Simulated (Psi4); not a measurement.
# CH2Cl2 (dichloromethane): CCSD(T)/6-31G(d) (density fitting with def2-universal-jkfit, spherical functions, sweep point 3)

What is the vertical electron affinity of CH2Cl2 (dichloromethane) at CCSD(T)/6-31G* (density fitting with def2-universal-jkfit, spherical functions, sweep point 3)? 

Program for the calculation: Psi4 1.11.

2 further runs of the same task are left out: 2 set aside as unsound or not needed.

### Step 1. The structure to begin with

CH2Cl2: 5 atoms, total charge 0, spin state singlet. SMILES: `ClCCl`. The shape is that of a PBE0-D4/def2-TZVP optimisation.

Bond lengths: Cl1–C2 1.762 Å, C2–Cl3 1.762 Å, C2–H4 1.086 Å, C2–H5 1.086 Å. Angles: Cl1–C2–Cl3 112.9°, Cl1–C2–H4 108.1°, Cl1–C2–H5 108.1°, Cl3–C2–H4 108.1°, Cl3–C2–H5 108.1°, H4–C2–H5 111.4°.

### Step 2. A single-point energy at CCSD(T)/6-31G(d) (density fitting with def2-universal-jkfit, spherical functions, sweep point 3)

run.py

```python
import psi4

psi4.set_memory('1600 MB')
psi4.set_num_threads(1)
psi4.set_output_file('ch2cl2.out', False)

geom = psi4.geometry("""
0 1
Cl     3.08167088    -0.63999355     0.50145772
C     -0.19103241    -0.15622366     0.11884488
Cl    -0.89614592     2.42725872    -1.86092670
H     -0.99212511    -1.84569551    -0.72582491
H     -1.00232963     0.21467289     1.96646790
units au
symmetry c1
""")

options = {'puream': True, 'scf_type': 'df', 'num_frozen_docc': 11, 'df_basis_scf': 'def2-universal-jkfit'}
psi4.set_options(options)

e_tot = psi4.energy('ccsd(t)/6-31G*', molecule=geom)
print(f'ccsd(t)/6-31G* energy: {e_tot:.10f} Eh')
```

Command:

```bash
python run.py
```

ch2cl2.out:

```text
[...]
  Running in c1 symmetry.
[...]
  Nuclear repulsion =  134.840211887905980
[...]
  Multiplicity = 1
[...]
  Nalpha       = 21
  Nbeta        = 21
[...]
    Number of basis functions: 54
[...]
   @DF-RHF iter   1:  -957.94722829196473   -2.17109e-01   4.12789e-03 ADIIS/DIIS
[...]
   @DF-RHF iter  11:  -957.98128557681116   -2.27374e-12   2.79083e-09 DIIS
[...]
    Orbital Energies [Eh]
    ---------------------
    Doubly Occupied:
       1A   -104.830482     2A   -104.830467     3A    -11.361743
       4A    -10.570470     5A    -10.570455     6A     -8.039049
       7A     -8.039039     8A     -8.035456     9A     -8.035454
      10A     -8.035348    11A     -8.035344    12A     -1.200285
      13A     -1.100327    14A     -0.898047    15A     -0.682003
      16A     -0.620966    17A     -0.589431    18A     -0.474009
      19A     -0.471013    20A     -0.448939    21A     -0.446529
[...]
  @DF-RHF Final Energy:  -957.98128557681116
   => Energetics <=
    Nuclear Repulsion Energy =            134.8402118879059799
    One-Electron Energy =               -1591.0132871280643485
    Two-Electron Energy =                 498.1917896633472083
    Total Energy =                       -957.9812855768111604
[...]
 Multipole Moments:
 ------------------------------------------------------------------------------------
     Multipole            Electronic (a.u.)      Nuclear  (a.u.)        Total (a.u.)
 ------------------------------------------------------------------------------------
 L = 1.  Multiply by 2.5417464519 to convert [e a0] to [Debye]
 Dipole X            :          1.5273523           -2.0681857           -0.5408334
 Dipole Y            :          1.2490270           -1.6913129           -0.4422860
 Dipole Z            :         -0.9500669            1.2864929            0.3364260
 Magnitude           :                                                    0.7754354
[...]
      * MP2 total energy                      = -958.367585867377443
[...]
      * CCSD total energy                     = -958.403072330434043
[...]
      * CCSD(T) total energy                  = -958.414314067632517
```

Standard output:

```text
ccsd(t)/6-31G* energy: -958.4143140676 Eh
```

It took 6 s on 1 thread of Intel Xeon at 2.70GHz, shared host; peak memory 0.23 GiB.

### Step 3. The doublet anion, same level

calc.py

```python
import psi4

psi4.set_memory('1600 MB')
psi4.set_num_threads(1)
psi4.core.set_output_file('output.dat', False)

molecule = psi4.geometry("""
-1 2
Cl     3.08167088    -0.63999355     0.50145772
C     -0.19103241    -0.15622366     0.11884488
Cl    -0.89614592     2.42725872    -1.86092670
H     -0.99212511    -1.84569551    -0.72582491
H     -1.00232963     0.21467289     1.96646790
units au
symmetry c1
""")

psi4.set_options({
    'basis': '6-31G*',
    'reference': 'uhf',
    'puream': True,
    'scf_type': 'df',
    'num_frozen_docc': 11,
    'df_basis_scf': 'def2-universal-jkfit',
    'maxiter': 100,
})

E = psi4.energy("ccsd(t)")
print(f'ccsd(t) energy: {E:.10f} Eh')
```

Command:

```bash
python calc.py
```

output.dat:

```text
[...]
  Running in c1 symmetry.
[...]
  Nuclear repulsion =  134.840211887905980
[...]
  Multiplicity = 2
[...]
  Nalpha       = 22
  Nbeta        = 21
[...]
    Number of basis functions: 54
[...]
   @DF-UHF iter   1:  -957.81066076343302   -8.05418e-02   4.77753e-03 ADIIS/DIIS
[...]
   @DF-UHF iter  13:  -957.86054363628807   -1.02318e-11   8.53478e-09 DIIS
[...]
   @S^2 Observed:                7.647111945E-01
[...]
    Orbital Energies [Eh]
    ---------------------
    Alpha Occupied:
       1A   -104.569192     2A   -104.569178     3A    -11.067150
       4A    -10.308015     5A    -10.308006     6A     -7.779032
       7A     -7.779022     8A     -7.772877     9A     -7.772873
      10A     -7.772695    11A     -7.772687    12A     -0.957467
      13A     -0.853175    14A     -0.666003    15A     -0.435997
      16A     -0.402967    17A     -0.348689    18A     -0.231548
      19A     -0.230689    20A     -0.208970    21A     -0.205471
      22A      0.081310
    Alpha Virtual:
      23A      0.426016    24A      0.442884    25A      0.463985
[...]
  @DF-UHF Final Energy:  -957.86054363628807
   => Energetics <=
    Nuclear Repulsion Energy =            134.8402118879059799
    One-Electron Energy =               -1601.7783469992393748
    Two-Electron Energy =                 509.0775914750453239
    Total Energy =                       -957.8605436362880710
  UHF NO Occupations:
  HONO-2 :   20  A 1.9975251
  HONO-1 :   21  A 1.9964099
[...]
 Multipole Moments:
 ------------------------------------------------------------------------------------
     Multipole            Electronic (a.u.)      Nuclear  (a.u.)        Total (a.u.)
 ------------------------------------------------------------------------------------
 L = 1.  Multiply by 2.5417464519 to convert [e a0] to [Debye]
 Dipole X            :          1.6065522           -2.0681857           -0.4616334
 Dipole Y            :          1.3137420           -1.6913129           -0.3775710
 Dipole Z            :         -0.9992897            1.2864929            0.2872032
 Magnitude           :                                                    0.6619297
[...]
      * MP2 total energy                      = -958.255945733149133
[...]
      * CCSD total energy                     = -958.289136345685961
[...]
      * CCSD(T) total energy                     = -958.300827148488565
```

The script printed:

```text
ccsd(t) energy: -958.3008271485 Eh
```

Run time: 14 s. Hardware: 1 thread of Intel Xeon at 2.70GHz, shared host; peak memory 0.23 GiB.

### Step 4. Outcome

Level: CCSD(T)/6-31G* (density fitting with def2-universal-jkfit, spherical functions, sweep point 3), 11 core orbitals frozen.

| quantity | value |
| --- | --- |
| singlet CH2Cl2: total energy | -958.41431 Eh |
| singlet CH2Cl2: HOMO energy (Hartree–Fock orbitals) | -12.15 eV |
| singlet CH2Cl2: LUMO energy (Hartree–Fock orbitals) | 4.23 eV |
| singlet CH2Cl2: HOMO–LUMO gap (Hartree–Fock orbitals) | 16.38 eV |
| singlet CH2Cl2: correlation energy (11 core orbitals frozen) | -433.0 mEh |
| singlet CH2Cl2: (T) correction | -11.24 mEh |
| singlet CH2Cl2: T1 diagnostic | 0.008 |
| doublet anion: total energy | -958.30083 Eh |
| doublet anion: HOMO energy (Hartree–Fock orbitals) (highest over α and β) | 2.21 eV |
| doublet anion: LUMO energy (Hartree–Fock orbitals) (lowest over α and β) | 11.18 eV |
| doublet anion: correlation energy (11 core orbitals frozen) | -440.2 mEh |
| doublet anion: (T) correction | -11.69 mEh |
| doublet anion: ⟨S²⟩ of the reference determinant | 0.765 |
| doublet anion: T1 diagnostic | 0.018 |
| vertical electron affinity (to the doublet anion) | -3.088 eV |

What this shows: The anion lies 3.09 eV (298 kJ/mol) above the neutral: the electron isn't bound at this level, and such a value depends on the basis. Without diffuse functions anions come out too high. The triples (singlet CH2Cl2) make up 2.6 % of the correlation energy. The triples (doublet anion) make up 2.7 % of the correlation energy. The HOMO (doublet anion) lies at positive energy, 2.21 eV: the electron is unbound at this level or held by a compact basis; values depend on the basis.
